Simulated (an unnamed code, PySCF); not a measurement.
Species: sulfur dioxide, SO₂, charge 0, multiplicity 1. 
Geometry from a B3LYP-D3(BJ)/def2-TZVP (unnamed code) optimisation:
SMILES: O=[S+][O-]
```xyz
3

S      0.0030    -0.0061     0.3657
O      0.0167     1.2445    -0.3451
O     -0.0228    -1.2322    -0.3863
```
Charge 0, spin multiplicity 1.

Wanted: vertical triplet-singlet gap (E(triplet) - E(singlet); each state is the SCF solution reached for its spin; for the triplet the Hartree-Fock reference is unstable and T1 is 0.025; for the singlet the Hartree-Fock reference is unstable and T1 is 0.021), in eV. Valence correlation only, unless marked. Open shells are spin-unrestricted. No spin-orbit coupling. No relativistic terms. 

```tsv
level	program	vertical triplet-singlet gap (eV)
HF/aug-cc-pV(Q+d)Z	unnamed code	2.43
RI-HF/aug-cc-pV(T+d)Z	unnamed code	2.44
SVWN5/def2-TZVPD	unnamed code	3.28
PBE/def2-TZVPD	unnamed code	3.13
r2SCAN/def2-TZVPD	unnamed code	2.97
B3LYP/def2-TZVPD	unnamed code	3.13
PBE0/def2-TZVPD	unnamed code	3.06
BHLYP/def2-TZVPD	unnamed code	3.03
M06-2X/def2-TZVPD	PySCF	3.30
CAM-B3LYP/def2-TZVPD	unnamed code	3.16
wB97M-V/def2-TZVPD	unnamed code	3.40
wB97X-V/def2-TZVPD	unnamed code	3.24
B2PLYP/def2-TZVPD	unnamed code	3.32
RI-MP2/aug-cc-pV(T+d)Z	unnamed code	4.38
RI-MP2/aug-cc-pV(Q+d)Z	unnamed code	4.41
CCSD/aug-cc-pV(D+d)Z	unnamed code	3.32
CCSD/aug-cc-pV(T+d)Z	unnamed code	3.35
CCSD(T)/aug-cc-pV(D+d)Z	unnamed code	3.40
CCSD(T)/aug-cc-pV(T+d)Z	unnamed code	3.44
```
